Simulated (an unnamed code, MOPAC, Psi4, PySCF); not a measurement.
Complex: H2O (SMILES O) (first 3 atoms) with CH4O (SMILES CO); geometry from B3LYP-D3(BJ)/def2-TZVP, rigid monomers moved along the line of their centres of mass till O1···H9 is 2.20 Å.
(charge 0, multiplicity 1):
```xyz
9

O      0.14488    -0.00836    -0.15267
H     -0.32317    -0.70631    -0.62398
H     -0.14575     0.81884    -0.55223
C      0.64660    -0.26440     3.72641
O     -0.51965    -0.07625     2.94816
H      1.14861    -1.21383     3.50237
H      0.34285    -0.28005     4.77354
H      1.37207     0.54778     3.59346
H     -0.26636    -0.06178     2.01263
```

Monomers are frozen at their geometry in the pair; levels with a basis set take the counterpoise correction. Rows marked so take none.

Cores are frozen in the correlated methods. Rows in 6-31G*, STO-3G carry no dispersion term and start afresh at each structure (6-31G* with six Cartesian d functions). MP2/6-31G* freezes PySCF's default core. The state reached by PM7 isn't checked; PM7 holds dispersion and hydrogen-bond terms.

Run with the unnamed code (Gaussian orbitals); MOPAC for PM7 (differences of heats of formation); Psi4 for SAPT; PySCF for 6-31G* rows, STO-3G rows, the dispersion terms. Each number belongs to the level named beside it.

```json
[
 {"level": "PM7", "interaction energy (kcal/mol)": "-4.29"},
 {"level": "HF/STO-3G (no counterpoise)", "interaction energy (kcal/mol)": "-3.94"},
 {"level": "HF/6-31G*", "interaction energy (kcal/mol)": "-4.57"},
 {"level": "PBE/def2-TZVPPD", "interaction energy (kcal/mol)": "-4.39"},
 {"level": "PBE-D3(BJ)/def2-TZVPPD", "interaction energy (kcal/mol)": "-4.83"},
 {"level": "r2SCAN/def2-TZVPPD", "interaction energy (kcal/mol)": "-4.52"},
 {"level": "MP2/6-31G* (no counterpoise)", "interaction energy (kcal/mol)": "…"},
 {"level": "SCS-MP2/aug-cc-pVTZ", "interaction energy (kcal/mol)": "…"},
 {"level": "SAPT0/jun-cc-pV(D+d)Z", "interaction energy (kcal/mol)": "-4.76"}
]
```

### Question
What belongs in the gaps?

### Answer

- MP2/6-31G* (no counterpoise), interaction energy (kcal/mol): -6.63
- SCS-MP2/aug-cc-pVTZ, interaction energy (kcal/mol): -4.07

The unnamed code is a first-principles code.
